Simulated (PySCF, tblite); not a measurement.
# BH₂F: changes of charge

Wanted: changes of charge for BH₂F (`BF`).

Programs: tblite 0.8.0 and PySCF 2.14.0, with routines of our own; each step states its level. All values are computed. Atoms count from 0.

## Step 1: The starting structure

4 atoms, charge 0, multiplicity 1; geometry from: start built from the parent or by distance geometry.

## Step 2: Geometry optimisation with GFN2-xTB

What the job is given:

```
{"job": {"kind": "relax", "xc": "GFN2-xTB", "basis": "xTB"}, "charge": 0, "multiplicity": 1}
B     -0.063400    -0.020600    -0.201000
F      1.311700    -0.186900    -0.553300
H     -0.537100     0.984600    -0.611500
H     -0.690700    -0.767600     0.448500
```

The run is started by

```console
$ OMP_NUM_THREADS=1 python redox_run.py task.json out
```

This one command runs all jobs of the session in turn.

Output:

```text
step      E/eV     max force
  0    -190.85996    3.510
  1    -191.07199    1.614
  2    -191.10900    1.557
  3    -191.13115    0.539
  4    -191.14595    0.338
  5    -191.15195    0.323
  6    -191.15708    0.204
  7    -191.15835    0.082
  8    -191.15852    0.020
  9    -191.15854    0.019
 10    -191.15856    0.015
 11    -191.15858    0.009
```

Hardware: 1 thread of Intel Xeon at 2.80GHz, shared host.

Step by step:

```tsv
step	energy from step 0 (eV)	largest force (eV/Å)
0	0.0000	3.5102
1	-0.2120	1.6137
2	-0.2490	1.5568
3	-0.2712	0.5392
4	-0.2860	0.3380
5	-0.2920	0.3228
6	-0.2971	0.2036
7	-0.2984	0.0817
8	-0.2986	0.0205
9	-0.2986	0.0193
10	-0.2986	0.0147
11	-0.2986	0.0086
```

Close pairs (by a distance rule), those that changed most:

```tsv
bond	before (Å)	after (Å)	change (Å)
B0–F1	1.429	1.305	-0.124
B0–H2	1.185	1.172	-0.013
B0–H3	1.172	1.172	+0.000
```

The final coordinates are the input of the step that follows.

## Step 3: Infrared spectrum with GFN2-xTB

What the job is given:

```
{"job": {"kind": "ir", "xc": "GFN2-xTB", "basis": "xTB"}, "charge": 0, "multiplicity": 1}
B     -0.049166     0.012288    -0.216971
F      1.203740    -0.215527    -0.503344
H     -0.525330     1.001224    -0.627630
H     -0.608776    -0.788439     0.430597
```

Output:

```text
mode    cm-1     km/mol
  1     863.7    168.15
  2     947.6     75.27
  3    1124.3      0.74
  4    1304.6    209.24
  5    2616.6     74.36
  6    2661.8    144.73
ZPE 56.934  H(298)-E 67.219  G(298)-E 0.767 kJ/mol  S 222.88 J/(mol K)
```

The strongest bands and the atoms that carry them (share of the mass-weighted mode):

```tsv
cm⁻¹	km/mol	atoms
864	168.2	H2 36 %, H3 36 %, B0 26 %
948	75.3	H2 37 %, H3 37 %, B0 20 %
1124	0.7	H3 40 %, H2 40 %, F1 16 %
1305	209.2	B0 59 %, F1 24 %
2617	74.4	H3 50 %, H2 47 %
2662	144.7	H2 45 %, H3 43 %, B0 12 %
```

## Step 4: Optimising the geometry at PBE0-D3(BJ)/ma-def2-SVP

What the job is given:

```
{"job": {"xc": "PBE0", "basis": "ma-def2-SVP", "d3": "d3bj", "grid": 1, "kind": "geom"}, "charge": 0, "multiplicity": 1}
B     -0.049166     0.012288    -0.216971
F      1.203740    -0.215527    -0.503344
H     -0.525330     1.001224    -0.627630
H     -0.608776    -0.788439     0.430597
```

Output:

```text
step   0  E = -125.69267691  max force = 0.016265
step   1  E = -125.69420532  max force = 0.001128
step   2  E = -125.69421591  max force = 0.000292
optimisation converged
```

It took 1.2 s on 1 thread of Intel Xeon at 2.80GHz, shared host.

Relaxation path:

```tsv
step	energy from step 0 (eV)	largest force component (eV/Å)
0	0.0000	0.8364
1	-0.0416	0.0580
2	-0.0419	0.0150
```

Distances of close pairs at the start and the end, largest changes first:

```tsv
bond	before (Å)	after (Å)	change (Å)
B0–H2	1.172	1.209	+0.037
B0–H3	1.172	1.209	+0.037
B0–F1	1.305	1.322	+0.016
```

The final coordinates are the input of the step that follows.

```tsv
at the end point	value
point group (found at 0.08 Å tolerance)	C2v
rotational constants (GHz, main isotopes)	218.8, 31.845, 27.799
dipole moment (D)	0.84
```

## Step 5: Harmonic vibrations (BH2F): PBE0-D3(BJ)/ma-def2-SVP

What the job is given:

```
{"job": {"xc": "PBE0", "basis": "ma-def2-SVP", "d3": "d3bj", "grid": 2, "kind": "hessian"}, "charge": 0, "multiplicity": 1}
B     -0.043274     0.010298    -0.219851
F      1.233433    -0.209659    -0.481767
H     -0.539099     1.024052    -0.652980
H     -0.631986    -0.816064     0.437091
```

Output:

```text
coarse grid: 3416 points
cycle   1  E = -125.6549090385  dE = -3.736e-02  |g| = 3.594e-01  |ddm| = 1.735e+00
cycle   2  E = -125.6223613163  dE =  3.255e-02  |g| = 5.821e-01  |ddm| = 5.604e-01
cycle   3  E = -125.6776008947  dE = -5.524e-02  |g| = 1.476e-02  |ddm| = 3.399e-01
cycle   4  E = -125.6776448079  dE = -4.391e-05  |g| = 3.642e-03  |ddm| = 1.478e-02
cycle   5  E = -125.6776476260  dE = -2.818e-06  |g| = 5.945e-04  |ddm| = 4.370e-03
final grid: 33560 points
cycle   6  E = -125.6942045576  dE = -1.677e-05  |g| = 1.641e-03  |ddm| = 1.796e-02
cycle   7  E = -125.6942050840  dE = -5.264e-07  |g| = 1.069e-03  |ddm| = 3.082e-03
cycle   8  E = -125.6942053612  dE = -2.772e-07  |g| = 2.876e-04  |ddm| = 1.100e-03
cycle   9  E = -125.6942053738  dE = -1.262e-08  |g| = 7.444e-05  |ddm| = 2.053e-04
cycle  10  E = -125.6942053748  dE = -9.819e-10  |g| = 4.992e-06  |ddm| = 5.740e-05
cycle  11  E = -125.6942053748  dE = -5.400e-12  |g| = 2.039e-07  |ddm| = 5.220e-06
converged SCF energy = -125.6942053748

mode    cm-1
  1    1008.5
  2    1066.1
  3    1162.4
  4    1337.1
  5    2580.5
  6    2696.0
ZPE 58.919  H(298)-E 69.080  G(298)-E 2.635 kJ/mol  S 222.86 J/(mol K)
```

Wall time 5.6 s (1 thread of Intel Xeon at 2.80GHz, shared host); peak memory 0.53 GiB.

Zero-point energy 58.92 kJ/mol (xTB gave 56.93).

## Step 6: Single point (BH₂F): PBE0-D3(BJ)/ma-def2-TZVP

Geometry: PBE0-D3(BJ)/ma-def2-SVP.

What the job is given:

```
{"job": {"kind": "sp", "xc": "PBE0", "basis": "ma-def2-TZVP", "d3": "d3bj", "grid": 2}, "charge": 0, "multiplicity": 1}
B     -0.043274     0.010298    -0.219851
F      1.233433    -0.209659    -0.481767
H     -0.539099     1.024052    -0.652980
H     -0.631986    -0.816064     0.437091
```

Output:

```text
coarse grid: 3416 points
cycle   1  E = -125.8111849601  dE = -2.186e-02  |g| = 4.299e-01  |ddm| = 1.246e+00
cycle   2  E = -125.7630870681  dE =  4.810e-02  |g| = 7.228e-01  |ddm| = 4.929e-01
cycle   3  E = -125.8403701270  dE = -7.728e-02  |g| = 1.268e-02  |ddm| = 2.822e-01
cycle   4  E = -125.8404073040  dE = -3.718e-05  |g| = 3.311e-03  |ddm| = 1.154e-02
cycle   5  E = -125.8404093997  dE = -2.096e-06  |g| = 2.109e-04  |ddm| = 2.314e-03
final grid: 33560 points
cycle   6  E = -125.8416111333  dE = -4.895e-05  |g| = 3.983e-03  |ddm| = 2.785e-02
cycle   7  E = -125.8416097560  dE =  1.377e-06  |g| = 5.064e-03  |ddm| = 3.704e-03
cycle   8  E = -125.8416132674  dE = -3.511e-06  |g| = 6.385e-04  |ddm| = 1.987e-03
cycle   9  E = -125.8416133402  dE = -7.273e-08  |g| = 8.276e-05  |ddm| = 4.095e-04
cycle  10  E = -125.8416133419  dE = -1.736e-09  |g| = 5.050e-06  |ddm| = 6.701e-05
converged SCF energy = -125.8416133419
```

Run time: 0.62 s. Hardware: 1 thread of Intel Xeon at 2.80GHz, shared host.

## Step 7: Single point (BH₂F+ (doublet)): PBE0-D3(BJ)/ma-def2-TZVP

Geometry: PBE0-D3(BJ)/ma-def2-SVP, that of another charge or spin state.

What the job is given:

```
{"job": {"kind": "sp", "xc": "PBE0", "basis": "ma-def2-TZVP", "d3": "d3bj", "grid": 2}, "charge": 1, "multiplicity": 2}
B     -0.043274     0.010298    -0.219851
F      1.233433    -0.209659    -0.481767
H     -0.539099     1.024052    -0.652980
H     -0.631986    -0.816064     0.437091
```

Output:

```text
final grid: 33560 points
cycle   1  E = -125.3781262318  dE = -2.138e-02  |g| = 1.674e-01  |ddm| = 2.576e-01
cycle   2  E = -125.3606294874  dE =  1.750e-02  |g| = 2.876e-01  |ddm| = 1.595e-01
cycle   3  E = -125.3851737272  dE = -2.454e-02  |g| = 5.098e-02  |ddm| = 1.216e-01
cycle   4  E = -125.3862340540  dE = -1.060e-03  |g| = 2.936e-03  |ddm| = 2.765e-02
cycle   5  E = -125.3862417796  dE = -7.726e-06  |g| = 2.150e-03  |ddm| = 3.594e-03
cycle   6  E = -125.3862442741  dE = -2.495e-06  |g| = 1.939e-04  |ddm| = 1.585e-03
cycle   7  E = -125.3862443424  dE = -6.827e-08  |g| = 6.309e-05  |ddm| = 3.679e-04
cycle   8  E = -125.3862443473  dE = -4.846e-09  |g| = 4.253e-05  |ddm| = 8.886e-05
converged SCF energy = -125.3862443473
```

It took 1.1 s on 1 thread of Intel Xeon at 2.80GHz, shared host.

## Step 8: Optimising the geometry with GFN2-xTB

This step treats BH2F+ (doublet), labelled `B[F+]` (the label fixes atoms and charge, not where charge and spin sit).

What the job is given:

```
{"job": {"kind": "relax", "xc": "GFN2-xTB", "basis": "xTB"}, "charge": 1, "multiplicity": 2}
B     -0.027000     0.004200    -0.225100
F      1.222700    -0.201000    -0.504800
H     -0.521700     1.016400    -0.649800
H     -0.634500    -0.801400     0.416500
```

Output:

```text
step      E/eV     max force
  0    -174.99923    3.007
  1    -175.05992    1.873
  2    -175.08321    0.470
  3    -175.08947    0.362
  4    -175.12634    0.367
  5    -175.12753    0.118
  6    -175.12771    0.028
  7    -175.12774    0.023
  8    -175.12776    0.010
  9    -175.12776    0.010
```

Hardware: 1 thread of Intel Xeon at 2.80GHz, shared host.

Along the way:

```tsv
step	energy from step 0 (eV)	largest force (eV/Å)
0	0.0000	3.0066
1	-0.0607	1.8726
2	-0.0840	0.4699
3	-0.0902	0.3620
4	-0.1271	0.3669
5	-0.1283	0.1177
6	-0.1285	0.0281
7	-0.1285	0.0227
8	-0.1285	0.0100
9	-0.1285	0.0103
```

Close pairs (by a distance rule), those that changed most:

```tsv
bond	before (Å)	after (Å)	change (Å)
B0–F1	1.297	1.244	-0.053
B0–H3	1.196	1.207	+0.012
B0–H2	1.204	1.208	+0.004
```

The next job starts from the end point, and lists it.

## Step 9: Harmonic vibrations with GFN2-xTB

What the job is given:

```
{"job": {"kind": "ir", "xc": "GFN2-xTB", "basis": "xTB"}, "charge": 1, "multiplicity": 2}
B      0.051250    -0.002772    -0.250454
F      1.250742    -0.216259    -0.503164
H     -0.586833     0.962490    -0.597282
H     -0.675618    -0.725286     0.387685
```

Output:

```text
mode    cm-1     km/mol
  1     634.5     10.39
  2     706.3      0.07
  3     917.4    105.33
  4    1531.0     94.62
  5    2169.7    420.72
  6    2273.9     19.57
ZPE 49.244  H(298)-E 59.967  G(298)-E -8.567 kJ/mol  S 229.86 J/(mol K)
```

Which atoms move in the most intense modes:

```tsv
cm⁻¹	km/mol	atoms
634	10.4	H3 34 %, H2 34 %, B0 25 %
706	0.1	H2 34 %, H3 34 %, B0 30 %
917	105.3	H2 48 %, H3 48 %
1531	94.6	B0 55 %, F1 37 %
2170	420.7	H2 48 %, H3 43 %
2274	19.6	H3 47 %, H2 43 %
```

## Step 10: Optimising the geometry at PBE0-D3(BJ)/ma-def2-SVP

This step treats BH₂F+ (doublet), labelled `B[F+]` (the label fixes atoms and charge, not where charge and spin sit).

What the job is given:

```
{"job": {"xc": "PBE0", "basis": "ma-def2-SVP", "d3": "d3bj", "grid": 1, "kind": "geom"}, "charge": 1, "multiplicity": 2}
B      0.051250    -0.002772    -0.250454
F      1.250742    -0.216259    -0.503164
H     -0.586833     0.962490    -0.597282
H     -0.675618    -0.725286     0.387685
```

Output:

```text
step   0  E = -125.24842675  max force = 0.051994
step   1  E = -125.25648496  max force = 0.005950
step   2  E = -125.25699991  max force = 0.002932
step   3  E = -125.25712870  max force = 0.000942
step   4  E = -125.25713566  max force = 0.000585
step   5  E = -125.25714188  max force = 0.000410
optimisation converged
```

It took 3.1 s on 1 thread of Intel Xeon at 2.80GHz, shared host.

Along the way:

```tsv
step	energy from step 0 (eV)	largest force component (eV/Å)
0	0.0000	2.6736
1	-0.2193	0.3060
2	-0.2333	0.1508
3	-0.2368	0.0484
4	-0.2370	0.0301
5	-0.2372	0.0211
```

Close pairs (by a distance rule), those that changed most:

```tsv
bond	before (Å)	after (Å)	change (Å)
B0–H3	1.207	1.292	+0.085
B0–H2	1.208	1.292	+0.084
B0–F1	1.244	1.239	-0.006
```

The final coordinates are the input of the step that follows.

```tsv
at the end point	value
point group (found at 0.08 Å tolerance)	C2v
rotational constants (GHz, main isotopes)	300.3, 31.314, 28.357
⟨S²⟩	0.756
```

## Step 11: Harmonic vibrations (BH2F+ (doublet), B[F+]): PBE0-D3(BJ)/ma-def2-SVP

What the job is given:

```
{"job": {"xc": "PBE0", "basis": "ma-def2-SVP", "d3": "d3bj", "grid": 2, "kind": "hessian"}, "charge": 1, "multiplicity": 2}
B      0.154223    -0.015014    -0.259247
F      1.372685    -0.171728    -0.417717
H     -0.702238     0.889950    -0.602182
H     -0.786015    -0.685724     0.319530
```

Output:

```text
coarse grid: 3416 points
cycle   1  E = -125.1934534844  dE =  4.764e-01  |g| = 2.762e-01  |ddm| = 1.283e+00
cycle   2  E = -125.1466914623  dE =  4.676e-02  |g| = 5.003e-01  |ddm| = 6.110e-01
cycle   3  E = -125.2367721517  dE = -9.008e-02  |g| = 5.180e-02  |ddm| = 3.276e-01
cycle   4  E = -125.2377414748  dE = -9.693e-04  |g| = 8.033e-03  |ddm| = 4.846e-02
cycle   5  E = -125.2377891678  dE = -4.769e-05  |g| = 1.829e-03  |ddm| = 1.249e-02
cycle   6  E = -125.2377926470  dE = -3.479e-06  |g| = 4.182e-04  |ddm| = 3.787e-03
final grid: 33560 points
cycle   7  E = -125.2571180567  dE = -2.282e-05  |g| = 2.253e-03  |ddm| = 9.551e-03
cycle   8  E = -125.2571152527  dE =  2.804e-06  |g| = 3.841e-03  |ddm| = 3.333e-03
cycle   9  E = -125.2571201153  dE = -4.863e-06  |g| = 1.417e-04  |ddm| = 2.110e-03
cycle  10  E = -125.2571201327  dE = -1.734e-08  |g| = 6.344e-05  |ddm| = 2.171e-04
cycle  11  E = -125.2571201369  dE = -4.180e-09  |g| = 1.146e-05  |ddm| = 1.364e-04
cycle  12  E = -125.2571201371  dE = -2.469e-10  |g| = 2.684e-06  |ddm| = 3.663e-05
cycle  13  E = -125.2571201371  dE = -7.049e-12  |g| = 7.468e-07  |ddm| = 4.619e-06
converged SCF energy = -125.2571201371

mode    cm-1
  1     442.0
  2     660.9
  3     831.8
  4    1534.5
  5    1727.8
  6    2243.7
ZPE 44.506  H(298)-E 55.672  G(298)-E -13.519 kJ/mol  S 232.07 J/(mol K)
```

Run time: 11 s. Hardware: 1 thread of Intel Xeon at 2.80GHz, shared host; peak memory 0.6 GiB.

Zero-point energy 44.51 kJ/mol (xTB gave 49.24).

## Step 12: Single point (BH2F): PBE0-D3(BJ)/ma-def2-TZVP

Geometry: PBE0-D3(BJ)/ma-def2-SVP, that of another charge or spin state.

What the job is given:

```
{"job": {"kind": "sp", "xc": "PBE0", "basis": "ma-def2-TZVP", "d3": "d3bj", "grid": 2}, "charge": 0, "multiplicity": 1}
B      0.154223    -0.015014    -0.259247
F      1.372685    -0.171728    -0.417717
H     -0.702238     0.889950    -0.602182
H     -0.786015    -0.685724     0.319530
```

Output:

```text
coarse grid: 3416 points
cycle   1  E = -125.7798498939  dE =  6.003e-02  |g| = 3.830e-01  |ddm| = 1.315e+00
cycle   2  E = -125.7558181889  dE =  2.403e-02  |g| = 5.700e-01  |ddm| = 4.072e-01
cycle   3  E = -125.8017074183  dE = -4.589e-02  |g| = 2.220e-02  |ddm| = 2.192e-01
cycle   4  E = -125.8018182791  dE = -1.109e-04  |g| = 5.526e-03  |ddm| = 1.530e-02
cycle   5  E = -125.8018261131  dE = -7.834e-06  |g| = 1.244e-03  |ddm| = 6.137e-03
final grid: 33560 points
cycle   6  E = -125.8067943264  dE = -4.766e-05  |g| = 2.628e-03  |ddm| = 2.284e-02
cycle   7  E = -125.8067945646  dE = -2.382e-07  |g| = 2.690e-03  |ddm| = 2.859e-03
cycle   8  E = -125.8067957144  dE = -1.150e-06  |g| = 6.203e-04  |ddm| = 1.376e-03
cycle   9  E = -125.8067957665  dE = -5.216e-08  |g| = 1.482e-04  |ddm| = 3.665e-04
cycle  10  E = -125.8067957713  dE = -4.718e-09  |g| = 2.007e-05  |ddm| = 1.039e-04
converged SCF energy = -125.8067957713
```

Wall time 0.56 s (1 thread of Intel Xeon at 2.80GHz, shared host).

## Step 13: Single point (BH₂F+ (doublet), B[F+]): PBE0-D3(BJ)/ma-def2-TZVP

Geometry: PBE0-D3(BJ)/ma-def2-SVP.

What the job is given:

```
{"job": {"kind": "sp", "xc": "PBE0", "basis": "ma-def2-TZVP", "d3": "d3bj", "grid": 2}, "charge": 1, "multiplicity": 2}
B      0.154223    -0.015014    -0.259247
F      1.372685    -0.171728    -0.417717
H     -0.702238     0.889950    -0.602182
H     -0.786015    -0.685724     0.319530
```

Output:

```text
final grid: 33560 points
cycle   1  E = -125.4026449295  dE = -2.423e-02  |g| = 8.344e-02  |ddm| = 2.743e-01
cycle   2  E = -125.4035555896  dE = -9.107e-04  |g| = 8.790e-02  |ddm| = 1.114e-01
cycle   3  E = -125.4061418783  dE = -2.586e-03  |g| = 3.247e-02  |ddm| = 5.169e-02
cycle   4  E = -125.4064309552  dE = -2.891e-04  |g| = 3.612e-03  |ddm| = 1.258e-02
cycle   5  E = -125.4064394934  dE = -8.538e-06  |g| = 1.022e-03  |ddm| = 3.580e-03
cycle   6  E = -125.4064404220  dE = -9.286e-07  |g| = 1.307e-04  |ddm| = 1.271e-03
cycle   7  E = -125.4064404443  dE = -2.227e-08  |g| = 2.243e-05  |ddm| = 2.205e-04
cycle   8  E = -125.4064404449  dE = -6.257e-10  |g| = 7.051e-06  |ddm| = 3.470e-05
converged SCF energy = -125.4064404449
```

Run time: 1.1 s. Hardware: 1 thread of Intel Xeon at 2.80GHz, shared host.

## Step 14: Single point (BH2F− (doublet)): PBE0-D3(BJ)/ma-def2-TZVP

Geometry: PBE0-D3(BJ)/ma-def2-SVP, that of another charge or spin state.

What the job is given:

```
{"job": {"kind": "sp", "xc": "PBE0", "basis": "ma-def2-TZVP", "d3": "d3bj", "grid": 2}, "charge": -1, "multiplicity": 2}
B     -0.043274     0.010298    -0.219851
F      1.233433    -0.209659    -0.481767
H     -0.539099     1.024052    -0.652980
H     -0.631986    -0.816064     0.437091
```

Output:

```text
final grid: 33560 points
cycle   1  E = -125.7758922829  dE =  9.315e-03  |g| = 2.769e-01  |ddm| = 1.239e+00
cycle   2  E = -125.7448926797  dE =  3.100e-02  |g| = 3.604e-01  |ddm| = 1.081e+00
cycle   3  E = -125.8283016922  dE = -8.341e-02  |g| = 1.296e-02  |ddm| = 6.228e-01
cycle   4  E = -125.8284559487  dE = -1.543e-04  |g| = 1.452e-02  |ddm| = 6.831e-02
cycle   5  E = -125.8285586567  dE = -1.027e-04  |g| = 5.892e-03  |ddm| = 1.100e-02
cycle   6  E = -125.8285905520  dE = -3.190e-05  |g| = 2.370e-03  |ddm| = 1.681e-02
cycle   7  E = -125.8285986080  dE = -8.056e-06  |g| = 3.267e-04  |ddm| = 1.543e-02
cycle   8  E = -125.8285988243  dE = -2.163e-07  |g| = 6.979e-05  |ddm| = 3.291e-03
cycle   9  E = -125.8285988312  dE = -6.900e-09  |g| = 1.749e-05  |ddm| = 6.179e-04
converged SCF energy = -125.8285988312
```

Run time: 1.1 s. Hardware: 1 thread of Intel Xeon at 2.80GHz, shared host.

(Continued in part 2 of 4.)
